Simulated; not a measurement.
System: Sc, charge 1, triplet.

Quantity: second ionisation energy (Sc++ (doublet) against Sc+ (triplet)), in eV. UHF or UKS for unpaired electrons; spin-orbit terms are left out. The -DK rows use spin-free X2C, correlate 3s3p of the metal (1s2s2p frozen) and give its partners the cc-pVXZ-DK valence sets. CBS(X,Y): correlation extrapolated as X^-3, Hartree-Fock from the larger set. A bracket is a step between two methods taken in the basis named. The functionals are non-relativistic, so their misses hold any scalar relativity. Open-shell metal atoms are single determinants of the lowest configuration found, not pure terms.

Measured: 12.80 eV (NIST values in pymatgen's periodic table), between the lowest fine-structure levels.

Question: How far off this value is PBE/def2-TZVPD, in which direction, and which of these levels come nearer: r2SCAN/def2-TZVPD, B3LYP/def2-TZVPD, wB97M-V/def2-TZVPD, CCSD(T)/CBS(cc-pwCVTZ-DK,cc-pwCVQZ-DK)?

Answer: PBE gives 13.26 eV, 0.46 eV above it. Errors of the others: r2SCAN/def2-TZVPD 0.32; B3LYP/def2-TZVPD 0.35; wB97M-V/def2-TZVPD -0.01; CCSD(T)/CBS(cc-pwCVTZ-DK,cc-pwCVQZ-DK) 0.00; CCSD(T)/CBS(cc-pwCVTZ-DK,cc-pwCVQZ-DK) + [CCSDT(Q) - CCSD(T)]/cc-pwCVQZ-DK 0.00 eV. Nearer than PBE: r2SCAN/def2-TZVPD, B3LYP/def2-TZVPD, wB97M-V/def2-TZVPD, CCSD(T)/CBS(cc-pwCVTZ-DK,cc-pwCVQZ-DK), CCSD(T)/CBS(cc-pwCVTZ-DK,cc-pwCVQZ-DK) + [CCSDT(Q) - CCSD(T)]/cc-pwCVQZ-DK.
